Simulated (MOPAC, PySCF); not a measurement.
C₂H₄O₂, SMILES `CC(=O)O` (O–C–O–H torsion 0°), neutral singlet in the gas phase. 

Cartesian coordinates (Å):
```xyz
8

C     -0.9613    -0.0988     0.0000
C      0.4743     0.3326    -0.0811
O      0.8687     1.4283    -0.3816
O      1.3171    -0.6820     0.2321
H     -1.1359    -0.9313    -0.6828
H     -1.1847    -0.4515     1.0076
H     -1.6069     0.7358    -0.2556
H      2.2188    -0.3318     0.1585
```
Charge 0, spin multiplicity 1.

All levels are single points at this geometry (B3LYP-D3(BJ)/def2-TZVP); Pople sets use spherical d functions. Orbital energies aren't observables, and empty levels follow the basis.

PBE/6-31G* in PySCF gives gap (eV) = 5.49.

Question: Estimate the gap (eV) from each of these levels: B3LYP-D3(BJ)/def2-TZVP in PySCF; B3LYP/6-311+G** in PySCF; M06-2X/6-31G* in PySCF; PM3 in MOPAC; PM7 in MOPAC.

Answer: 
```csv
level,gap (eV)
B3LYP-D3(BJ)/def2-TZVP in PySCF,7.79
B3LYP/6-311+G** in PySCF,7.73
M06-2X/6-31G* in PySCF,11.21
PM3 in MOPAC,12.46
PM7 in MOPAC,12.11
```
